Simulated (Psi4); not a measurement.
# PBE/def2-TZVP run of CH3BO (Borane carbonyl)

Aim: the vertical singlet–triplet gap of CH3BO (Borane carbonyl) at PBE/def2-TZVP, from 2 runs. 

Program for the calculation: Psi4 1.11.

3 further runs of the same task are left out: 2 that didn't finish, 1 set aside as unsound or not needed. Runs told in other sessions of the task aren't counted.

**1. The system as given**

CH3BO has 6 atoms, charge 0, and is taken as a singlet. As SMILES, `[BH3-]C#[O+]`. Geometry: relaxed at PBE0-D4/def2-TZVP.

Bond lengths: B1–C2 1.512 Å, C2–O3 1.127 Å, B1–H4 1.209 Å, B1–H5 1.209 Å, B1–H6 1.209 Å. Angles: B1–C2–O3 179.9°, C2–B1–H4 104.6°, C2–B1–H5 104.5°, C2–B1–H6 104.5°, H4–B1–H5 113.9°, H4–B1–H6 113.9°, H5–B1–H6 113.9°.

**2. A single-point energy at PBE/def2-TZVP**

The input, ch3bo.xyz:

```xyz
6
CH3BO
B     -0.275160     0.419730    -0.199910
C      0.494180    -0.755680     0.359250
O      1.068320    -1.631140     0.776320
H     -1.437140     0.121710    -0.050320
H      0.069540     0.485120    -1.356800
H      0.080260     1.360240     0.471460
```

The input, job.py:

```python
import psi4

psi4.set_memory('2200 MB')
psi4.set_num_threads(1)
psi4.set_output_file('run.log', False)

with open('ch3bo.xyz') as f:
    atoms = ''.join(f.readlines()[2:])
mol = psi4.geometry('0 1\n' + atoms + 'symmetry c1')

psi4.set_options({
    'puream': True,
    'e_convergence': 1e-09,
    'd_convergence': 1e-08,
    'scf_type': 'pk',
    'dft_radial_points': 99,
    'dft_spherical_points': 590,
})

e_tot, wfn = psi4.energy('pbe/def2-TZVP', return_wfn=True)
psi4.oeprop(wfn, 'WIBERG_LOWDIN_INDICES', 'DIPOLE', 'LOWDIN_CHARGES', title='PBE')
print(f'pbe/def2-TZVP energy: {e_tot:.10f} Eh')
```

The run is started by

```console
$ python job.py
```

run.log:

```text
[...]
  Running in c1 symmetry.
[...]
  Nuclear repulsion =   56.830250486033535
[...]
  Multiplicity = 1
[...]
  Nalpha       = 11
  Nbeta        = 11
[...]
    Number of basis functions: 111
[...]
   @RKS iter   1:  -139.57296484784669   -2.92339e-01   6.19723e-03 DIIS/ADIIS
[...]
   @RKS iter  11:  -139.85112443486275   -3.32534e-12   8.36320e-09 DIIS
[...]
    Orbital Energies [Eh]
    ---------------------
    Doubly Occupied:
       1A    -18.873619     2A    -10.036076     3A     -6.466164
       4A     -1.099749     5A     -0.593957     6A     -0.504175
       7A     -0.461678     8A     -0.461677     9A     -0.356133
      10A     -0.304309    11A     -0.304302
[...]
  @RKS Final Energy:  -139.85112443486275
   => Energetics <=
    Nuclear Repulsion Energy =             56.8302504860335347
    One-Electron Energy =                -300.8972429566282472
    Two-Electron Energy =                 123.1465945104367563
    DFT Exchange-Correlation Energy =     -18.9307264747048194
    Empirical Dispersion Energy =           0.0000000000000000
    VV10 Nonlocal Energy =                  0.0000000000000000
    Total Energy =                       -139.8511244348627542
[...]
 Multipole Moments:
 ------------------------------------------------------------------------------------
     Multipole            Electronic (a.u.)      Nuclear  (a.u.)        Total (a.u.)
 ------------------------------------------------------------------------------------
 L = 1.  Multiply by 2.5417464519 to convert [e a0] to [Debye]
 Dipole X            :          2.0202757           -1.7680871            0.2521886
 Dipole Y            :         -3.0875957            2.7021024           -0.3854932
 Dipole Z            :          1.4684383           -1.2851222            0.1833161
 Magnitude           :                                                    0.4957912
[...]
```

Standard output:

```text
pbe/def2-TZVP energy: -139.8511244349 Eh
```

Wall time 12 s (1 thread of Intel Xeon 6975P-C (Granite Rapids), shared host); peak memory 0.82 GiB.

**3. The triplet: energy and gradient at UPBE/def2-TZVP**

The input, calc.dat:

```
memory 2200 MB

molecule {
  0 3
  B     -0.275160     0.419730    -0.199910
  C      0.494180    -0.755680     0.359250
  O      1.068320    -1.631140     0.776320
  H     -1.437140     0.121710    -0.050320
  H      0.069540     0.485120    -1.356800
  H      0.080260     1.360240     0.471460
  symmetry c1
}

set {
  basis                def2-TZVP
  reference            uks
  puream               true
  e_convergence        1e-09
  d_convergence        1e-08
  scf_type             pk
  dft_radial_points    99
  dft_spherical_points 590
  maxiter              100
}

e_tot, wfn = gradient('pbe', return_wfn=True)
oeprop(wfn, 'MULLIKEN_CHARGES', 'LOWDIN_CHARGES', 'DIPOLE', title='PBE')
print_variables()
```

The run is started by

```console
$ psi4 -i calc.dat -o calc.out -n 1
```

calc.out, shortened:

```text
[...]
  Running in c1 symmetry.
[...]
  Nuclear repulsion =   56.830250486033535
[...]
  Multiplicity = 3
[...]
  Nalpha       = 12
  Nbeta        = 10
[...]
    Number of basis functions: 111
[...]
   @UKS iter   1:  -139.35588596143378   -7.52605e-02   6.10161e-03 ADIIS/DIIS
[...]
   @UKS iter  27:  -139.62468267474353   -6.96332e-12   9.28258e-09 DIIS
[...]
   @S^2 Observed:                2.005245018E+00
[...]
  @UKS Final Energy:  -139.62468267474353
   => Energetics <=
    Nuclear Repulsion Energy =             56.8302504860335347
    One-Electron Energy =                -301.2088208545517887
    Two-Electron Energy =                 123.7224110833658415
    DFT Exchange-Correlation Energy =     -18.9685233895911267
    Empirical Dispersion Energy =           0.0000000000000000
    VV10 Nonlocal Energy =                  0.0000000000000000
    Total Energy =                       -139.6246826747435250
  UHF NO Occupations:
  HONO-2 :   10  A 1.9985944
  HONO-1 :   11  A 1.0000000
[...]
  -Total Gradient:
     Atom            X                  Y                   Z
    ------   -----------------  -----------------  -----------------
       1       -0.003956919757     0.084049006432     0.019304806110
       2        0.094350304524    -0.123587957470     0.074293494170
       3       -0.096105012655     0.142889098638    -0.070852946944
       4        0.014942245060    -0.017465632297    -0.019846841295
       5       -0.015836315746    -0.024716133831     0.006709078264
       6        0.006605355970    -0.061167833011    -0.009607847774
[...]
 Multipole Moments:
 ------------------------------------------------------------------------------------
     Multipole            Electronic (a.u.)      Nuclear  (a.u.)        Total (a.u.)
 ------------------------------------------------------------------------------------
 L = 1.  Multiply by 2.5417464519 to convert [e a0] to [Debye]
[...]
```

Wall time 42 s (1 thread of Intel Xeon 6975P-C (Granite Rapids), shared host); peak memory 0.83 GiB.

**4. Results**

At PBE/def2-TZVP:

| quantity | value |
| --- | --- |
| singlet: total energy | -139.85112 Eh |
| singlet: dipole moment | 1.26 D |
| singlet: HOMO energy | -8.28 eV |
| singlet: LUMO energy | -2.41 eV |
| singlet: HOMO–LUMO gap | 5.87 eV |
| triplet: total energy | -139.62468 Eh |
| triplet: dipole moment | 1.47 D |
| triplet: HOMO energy (highest over α and β) | -2.08 eV |
| triplet: ⟨S²⟩ | 2.005 |
| triplet: largest force on an atom | 9.575 eV/Å |
| vertical energy of the triplet above the singlet | 6.162 eV |

**Reading.** At this shape the triplet lies 6.16 eV (595 kJ/mol) above the singlet. Mulliken charges (triplet) run from -0.33 on B1 to +0.16 on H6; they depend strongly on the basis.
